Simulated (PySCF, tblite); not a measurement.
# K+ and formic acid

A gas-phase complex of K+ and formic acid; charge +1, singlet. The structure comes from a short search (6 tight-binding starts) and was relaxed by PBE0-D3(BJ)/def2-SVPD; another way of binding may lie lower. Frequencies by PBE0-D3(BJ)/def2-SVPD show no clear imaginary mode.

Parts: 1 = K+ ([K+]), atoms 1, charge +1; 2 = formic acid (O=CO), atoms 2–6.

```
atom  part   x (Å)   y (Å)  z (Å)
  K1     1   0.662   1.158  0.388
  O2     2  -0.104  -3.233  1.983
  C3     2  -0.306  -1.960  2.185
  O4     2   0.107  -1.064  1.475
  H5     2   0.427  -3.384  1.185
  H6     2  -0.909  -1.791  3.093
```

Contacts between parts, classed by geometry: K1···O4 2.535 Å (ion contact).

Interaction energies are complex less parts, with the parts frozen as they stand in it; counterpoise-corrected, in kcal/mol (PySCF).

(1) How strongly do the parts interact, level by level?

(2) What holds them together? Decompose the wB97M-D3(BJ)/def2-TZVPD energy: frozen parts, their antisymmetrised product, then relaxation.

The parts were also relaxed and run alone, at the levels used for the complex: shieldings by PBE0/pcSseg-2; core levels by delta-SCF with SCAN, pcX-2 on the ionised atom and pcseg-1 elsewhere, spin-free X2C.

(3) What does binding change?

(4) What are the binding energy from relaxed parts (wB97M-D3(BJ)/def2-TZVPD), and ΔH and ΔG of association at 298.15 K and 1 atm?

Answers

(1) 
| level | interaction | superposition error removed |
| --- | --- | --- |
| wB97M-D3(BJ)/def2-TZVPD | -20.31 | -0.18 |
| PBE0-D3(BJ)/def2-TZVPD | -20.82 | -0.21 |

(2) electrostatic -20.9, Pauli repulsion +8.2, orbital relaxation -7.3, dispersion correction -0.5 kcal/mol, which sum to the value before the counterpoise correction; the Pauli term holds the exchange-correlation of the frozen density too. Of the attraction, 73 % is electrostatic, 25 % is orbital relaxation, 2 % is dispersion correction.

(3) 
| property | alone | in the complex | change |
| --- | --- | --- | --- |
| shielding of K1 (ppm) | 1325.5 | 1298.0 | -27.5 |
| shielding of O4 (ppm) | -110.2 | -40.6 | +69.6 |
| O2 1s core level (eV) | 540.76 | 544.79 | +4.03 |
| C3 1s core level (eV) | 295.67 | 299.96 | +4.29 |
| O4 1s core level (eV) | 538.72 | 543.08 | +4.35 |

The core-hole state of C3 is spin-contaminated (⟨S²⟩ 0.80 against 0.75 for a pure doublet), so that value and differences from it are less sure.

(4) -19.32 kcal/mol, -18.60 with zero-point energy; ΔH -18.8 and ΔG -12.2 kcal/mol, from harmonic vibrations by PBE0-D3(BJ)/def2-SVPD with low modes damped.
